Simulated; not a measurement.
A structure relaxed at PBE0-D4/def2-TZVP, charge 0, multiplicity 1:

```json
{"atom": "C1", "x (Å)": "1.3914", "y (Å)": "0.8450", "z (Å)": "-0.0254"}
{"atom": "C2", "x (Å)": "0.0949", "y (Å)": "0.6760", "z (Å)": "0.6933"}
{"atom": "C3", "x (Å)": "-0.8227", "y (Å)": "-0.2056", "z (Å)": "0.3454"}
{"atom": "C4", "x (Å)": "-1.1836", "y (Å)": "-1.2583", "z (Å)": "-0.5852"}
{"atom": "S5", "x (Å)": "-2.3868", "y (Å)": "-0.8364", "z (Å)": "0.7329"}
{"atom": "H6", "x (Å)": "1.4742", "y (Å)": "0.1538", "z (Å)": "-0.8656"}
{"atom": "H7", "x (Å)": "1.4982", "y (Å)": "1.8640", "z (Å)": "-0.4108"}
{"atom": "H8", "x (Å)": "2.2390", "y (Å)": "0.6695", "z (Å)": "0.6448"}
{"atom": "H9", "x (Å)": "-0.0988", "y (Å)": "1.3157", "z (Å)": "1.5490"}
{"atom": "H10", "x (Å)": "-0.7154", "y (Å)": "-2.2334", "z (Å)": "-0.4865"}
{"atom": "H11", "x (Å)": "-1.4904", "y (Å)": "-0.9903", "z (Å)": "-1.5920"}
```

Give its formula and SMILES.

C4H6S, `C/C=C1\CS1`.

Point group (tolerance 0.08 Å, 0.16 Å for H)?

Cs.

Summarise the bond lengths by kind.

3 × C–C 1.319 to 1.492 Å; 6 × C–H 1.086 to 1.095 Å; 2 × C–S 1.730 to 1.834 Å.

Results of the Gaussian-basis code of the program.

Wall times of runs on this molecule (11 atoms): PBE0-D4/def2-TZVP relaxation, 25 s; PBE0-D4/def2-TZVP vibrational analysis, 2.4 min. They ran on 4 threads of Arm Neoverse V1. The hosts were shared, so the times are rough. The program was a development build.
